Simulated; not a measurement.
`FC(F)C(Cl)Cl` + `CC` → `CCC(Cl)Cl` + `FCF` at 298.15 K and 1 bar (formal exchange of groups at a C–C bond).

Calculated with an electronic-structure code (gas phase, PBE0-D4/def2-TZVP geometries, no zero-point term in ΔE). CBS: MP2 limit from def2 TZ/QZ plus the TZ coupled-cluster correction, frozen cores. This one scheme is used for every species. One conformer a species, not always the lowest.

```
       species  CCSD(T)/CBS energy (Eh)  H − E (kJ/mol)  S (J/(mol·K))
`FC(F)C(Cl)Cl`              -1196.43636           130.7          340.0
          `CC`                -79.71954           207.7          227.7
   `CCC(Cl)Cl`              -1037.33197           244.8          332.4
         `FCF`               -238.82660            97.1          246.5
```

H − E and S are ideal-gas, rigid-rotor, harmonic terms from PBE0-D4/def2-TZVP, for one conformer and one mirror image of each species. 1 Eh = 2625.50 kJ/mol, R = 8.31446 J/(mol·K).

Q: By hand: ΔE, ΔH, ΔS and ΔG.

A: ΔE = (-1037.33197) + (-238.82660) − (-1196.43636) − (-79.71954) = -0.00267 Eh = -7.0 kJ/mol. Δ(H − E) = 244.8 + 97.1 − 130.7 − 207.7 = 3.5, so ΔH = -3.5 kJ/mol. ΔS = 332.4 + 246.5 − 340.0 − 227.7 = 11.2 J/(mol·K). ΔG = -3.5 − 298.15 × (11.2)/1000 = -6.8 kJ/mol.

Q: By hand: the equilibrium constant, and the temperature at which ΔG would vanish if ΔH and ΔS stayed fixed.

A: log₁₀ K = −ΔG/(RT ln 10) = 1.2. ΔH and −TΔS have one sign here, so there is no such temperature. One of them is within its doubt of zero, so this could turn.

TΔS isn't small against ΔH here. A doubt of 5 kJ/mol in ΔE shifts log₁₀ K by 0.9 here. Other conformers and mirror images would add mixing entropy, several J/(mol·K) or more a flexible species. These are equilibria of isolated gas molecules and say nothing of rates. Largest T1 diagnostic: 0.011 (customary marks: 0.02 for closed shells, 0.045 for open ones).

Wall times of runs on species here (5 to 11 atoms): PBE0-D4/def2-TZVP relaxation (4 runs), 2.4 to 27 s each; PBE0-D4/def2-TZVP vibrational analysis (4 runs), 7 s to 2.7 min each. They ran on 2 to 4 threads of Arm Neoverse V1 (where recorded). Some hosts were shared with other jobs. The program was a development build.
